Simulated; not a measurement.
I need a rigid torsion scan of CH4OS3, SMILES OC(S)SS. Use the Python package of the program (0.2.0). Level of theory (for the species named): r2scan0, def2-SVP basis, multiplicity 1.

```yaml
atoms:
  - { symbol: O, position_ang: [0.7841, 0.1825, 0.9826] }
  - { symbol: C, position_ang: [0.5866, -0.4568, -0.2630] }
  - { symbol: S, position_ang: [-0.4552, -1.9271, -0.0356] }
  - { symbol: S, position_ang: [-0.0270, 0.6460, -1.5511] }
  - { symbol: S, position_ang: [-1.6530, 1.5915, -0.6163] }
  - { symbol: H, position_ang: [-0.1797, 0.4688, 1.2094] }
  - { symbol: H, position_ang: [1.6108, -0.7695, -0.5852] }
  - { symbol: H, position_ang: [0.4061, -2.4542, 0.9077] }
  - { symbol: H, position_ang: [-0.9842, 2.6725, -0.0657] }
```

Script `run_torsion.py`:
```python
"""Energy of CH4OS3 as one group turns about a bond."""

import dft as az
from ase import Atoms

BASIS_SET = "def2-SVP"
FUNCTIONAL = "R2SCAN0"
FMAX = 0.02

atoms = Atoms(["O", "C", "S", "S", "S", "H", "H", "H", "H"], positions=[
    [0.7841, 0.1825, 0.9826],
    [0.5866, -0.4568, -0.263],
    [-0.4552, -1.9271, -0.0356],
    [-0.027, 0.646, -1.5511],
    [-1.653, 1.5915, -0.6163],
    [-0.1797, 0.4688, 1.2094],
    [1.6108, -0.7695, -0.5852],
    [0.4061, -2.4542, 0.9077],
    [-0.9842, 2.6725, -0.0657],
])

# start the scan from a relaxed geometry
first = (
    az.Crystal.molecule_from_ase(atoms).calculation()
    .basis(gaussian=BASIS_SET)
    .functional(FUNCTIONAL)
    .relax(force_tolerance=FMAX, max_steps=80)
)
atoms.positions = first.run(threads=1).report["positions_ang"]

start = atoms.get_dihedral(1, 3, 4, 8)
energies = {}
for turn in range(0, 360, 30):
    turned = atoms.copy()
    turned.set_dihedral(1, 3, 4, 8, start + turn, indices=[4, 8])
    model = (
        az.Crystal.molecule_from_ase(turned).calculation()
        .basis(gaussian=BASIS_SET)
        .functional(FUNCTIONAL)
    )
    energies[round((start + turn) % 360)] = model.run(threads=1).report["free_energy_ev"]
floor = min(energies.values())
print("dihedral C1-S3-S4-H8 (deg)   E - E(min) (kJ/mol)")
for angle, e in sorted(energies.items()):
    print(f"{angle:8d} {96.485332 * (e - floor):14.3f}  " + "#" * int(30 * (e - floor) / max(max(energies.values()) - floor, 1e-9)))
```

```console
$ python run_torsion.py
dihedral C1-S3-S4-H8 (deg)   E - E(min) (kJ/mol)
       4         70.391  ##############################
      34         48.958  ####################
      64         13.876  #####
      94          2.282
     124         13.036  #####
     154         35.383  ###############
     184         46.292  ###################
     214         32.758  #############
     244          9.874  ####
     274          0.000
     304         11.823  #####
     334         41.740  #################
```

The scan is rigid and the energies are electronic, in a modest basis. With rigid groups the curve can differ much from the relaxed path, the start wasn't checked as a minimum of this torsion, and equivalent turns needn't return to the same energy. Wall time of the script: 2.5 min on 1 thread of Arm Neoverse V1, on a shared host, peak memory 0.32 GiB.
